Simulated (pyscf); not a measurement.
# Elimination: F–C(F)(O–SiH₃)–O–SiH₃ (SMILES FC(F)(O[SiH3])O[SiH3]) -> H₃Si–O–SiH₃ (SMILES [SiH3]O[SiH3]) + O=C(F)–F (SMILES O=C(F)F)

Gas phase, singlet surface, charge 0. Bonds broken: Si1–O2, C3–O6. Bonds formed: Si1–O6. PySCF, gas phase, ωB97X-D3(BJ)/def2-SVP geometries.

Transition state (Å):

```xyz
13

Si    -0.5489    -1.2010     1.1417
O     -2.0247    -0.9599    -0.3932
C     -1.6496     0.1802    -0.7070
F     -1.1097     0.4040    -1.9153
F     -2.4297     1.2456    -0.4397
O     -0.4176     0.3877     0.2900
Si     0.5497     1.7880     0.5876
H     -0.0843    -2.3806     0.3805
H      0.6135    -0.8546     2.0410
H     -1.6893    -1.3484     2.0724
H      0.1679     2.3353     1.9111
H      1.9672     1.3597     0.5580
H      0.2189     2.7138    -0.5182
```

One imaginary mode, 276i cm⁻¹; descent along it reached the two sides named.

```json
[
 {"bond": "Si1–O2", "change": "breaks", "reactant side (Å)": "1.701", "saddle": "2.143", "product side": "3.3"},
 {"bond": "C3–O6", "change": "breaks", "reactant side (Å)": "1.360", "saddle": "1.598", "product side": "2.6"},
 {"bond": "Si1–O6", "change": "forms", "reactant side (Å)": "2.8", "saddle": "1.807", "product side": "1.673"}
]
```

Electronic energies relative to the reactant's lowest minimum found (kcal/mol):

```
level                   barrier  reaction energy
----------------------  -------  ---------------
ωB97X-D3(BJ)/def2-TZVP     27.8             +7.3
PBE/def2-TZVP              23.9             +2.2
r²SCAN/def2-TZVP           26.3             +6.5
B3LYP-D3(BJ)/def2-TZVP     27.5             +4.1
PBE0-D3(BJ)/def2-TZVP      27.4             +8.1
M06-2X/def2-TZVP           29.9            +10.3
ωB97M-D3(BJ)/def2-TZVP     27.9             +6.2
HF/def2-TZVP               39.8             +2.8
```

With ωB97M-D3(BJ)/def2-TZVP energies and thermal terms (ideal gas, 1 atm, RRHO with modes under 100 cm⁻¹ raised to 100, one conformer, R ln 2 for chiral ones without a mode under 150 cm⁻¹), in kcal/mol:

```
T (K)   ΔH‡   ΔG‡    ΔH     ΔG
-----  ----  ----  ----  -----
298    26.7  27.3  +4.6   -8.6
600    26.4  28.0  +3.8  -21.7
900    25.9  28.9  +2.6  -34.2
1200   25.4  30.0  +1.5  -46.3
```

F–C(F)(O–SiH₃)–O–SiH₃ lies 35.2 kcal/mol over its isomer F–CH(F)–O–SiH₂–O–SiH₃ (electronic energy, ωB97M-D3(BJ)). This is the saddle that the search found; another between the same sides may lie lower.
